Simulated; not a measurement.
# How the smallest direct gap on the k points sampled of rock-salt AgBr moves with the method

No measured gap is used here.

| level (code) | value (eV) | cell (Å³/atom) |
|---|---|---|
| LDA+SOC | 2.07 | 24.07 |
| PBE+SOC | (withheld) | 24.07 |
| PBEsol+SOC | 2.21 | 24.07 |
| RPBE | (withheld) | 24.07 |
| PBE-D3(BJ) | 2.63 | 23.52 |
| PBE-D4 | 2.62 | 23.58 |
| B3LYP (VWN-RPA form) | 4.07 | 24.07 |
| PBE0 | (withheld) | 24.07 |
| Hartree–Fock | 11.06 | 24.07 |

Problem. What belongs in the gaps?

Solution. 
- PBE+SOC, value (eV): 2.37
- RPBE, value (eV): 2.72
- PBE0, value (eV): 4.46

Computed values are for a static lattice. Levels without +SOC have no spin–orbit coupling; where heavier elements are present it shifts gaps, mostly down, and can invert bands.  Values are at the measured cell; PBE-D3(BJ) at the level's own equilibrium cell; PBE-D4 at the level's own equilibrium cell. Cutoffs and k meshes differ between the levels. The program's density-functional and Hartree–Fock values are scalar-relativistic unless marked +SOC, with PAW data made under PBE.
